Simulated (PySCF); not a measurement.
Gas-phase reaction: 3 Al(CH₃)F₂ + 2 Al + 2 C₃H₄ (allene) = 5 AlCH₃ + 2 C₂HF₃

Method: PySCF energies plus ideal-gas RRHO corrections (1 bar). † marks an energy on the PBE0/def2-TZVP geometry and frequencies; other levels use their own. CCSD(T) freezes the core. 6-31G* has spherical d functions here. Open shells (unrestricted): Al (multiplicity 2, electronic degeneracy 6); the rest are closed-shell singlets. Spin-orbit splitting is ignored; it lowers the true energy and changes the entropy of Al. B3LYP is the form with VWN-RPA correlation. Methyl groups turn as free rotors in Al(CH₃)F₂. Al(CH₃)F₂, AlCH₃: computed as isolated molecules; such fragments, hydroxides, amides, oligomers or adducts are transient or little studied in the gas. CCSD(T) isn't extrapolated to the basis-set limit; its ΔH°(298 K) is 1280.3 kJ in def2-SVP and 1359.5 kJ in def2-TZVPP. The harmonic model lacks anharmonicity and excited electronic states, which grow with temperature; levels with a mode under 35 cm⁻¹ are left out.

```
level                ΔE electronic, kJ  ΔH°(298 K), kJ  ΔS°(298 K), J/K  ΔG°(1600 K), kJ
-------------------  -----------------  --------------  ---------------  ---------------
B3LYP/def2-TZVP†                  1367            1351               39             1295
BLYP/def2-TZVP†                   1349            1333               39             1277
CCSD(T)/def2-SVP†                 1296            1280               39             1225
CCSD(T)/def2-TZVPP†               1375            1359               39             1304
HF/6-31G*                         1418            1403               36             1356
PBE0/def2-SVP†                    1216            1200               39             1145
PBE0/def2-TZVP                    1312            1296               39             1240
r2SCAN/def2-TZVP†                 1408            1392               39             1337
ωB97M-V/def2-TZVP†                1319            1303               39             1248
```
ΔH° is lowest at PBE0/def2-SVP† and highest at HF/6-31G*. No reference value is set beside these.
